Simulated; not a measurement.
Input (SVWN5/def2-TZVPD):

Input:
```yaml
crystal:
  periodic: [false, false, false]
  atoms:
    - {symbol: C, position_ang: [-0.05316392, -0.04635286, -0.58158914]}
    - {symbol: O, position_ang: [-0.06242287, 0.00239196, 0.58918395]}
    - {symbol: H, position_ang: [0.81836650, 0.25898153, -1.22393672]}
basis:
  gaussian:
    orbitals: def2-TZVPD
hamiltonian:
  xc: {name: SVWN5}
magnetization: {spin_polarized: true, initial_magnetization: 1}
output: {forces: true}
```

End of the output:

```
409 factors; their error is unknown
mean field: 0.18 GiB planned
mean field evaluation 1: about -3072.0078 eV, gradient 2.8e1 eV
mean field evaluation 2: about -3060.9015 eV, gradient 6.1e1 eV
mean field evaluation 4: about -3074.9240 eV, gradient 2.1e0 eV
mean field evaluation 8: about -3074.9496 eV, gradient 2.2e-2 eV
mean field evaluation 16: about -3074.9409 eV, gradient 1.8e-5 eV
mean field -3074.94091518 eV, -113.0019943629 hartree, gradient 1.8e-5 eV, S^2 0.751333; 0 other end points of the search recorded, 0 dependent functions left out
the calculation of the forces begins
reference -3074.94095002 eV, -113.0019956433 hartree; 8, 7 occupied and 78, 79 virtual orbitals, 409 factors
Total energy: -3074.94095002 eV, -113.0019956433 hartree
Atom 0 at    -0.053164    -0.046353    -0.581589 Å, force    -0.292095    -0.110227     0.038568 eV/Å
Atom 1 at    -0.062423     0.002392     0.589184 Å, force     0.016845     0.012717     0.140181 eV/Å
Atom 2 at     0.818366     0.258982    -1.223937 Å, force     0.275250     0.097509    -0.178749 eV/Å
Dipole moment:     0.195601     0.064054    -0.244312 e Å
```

It need not be the lowest isomer of its formula.
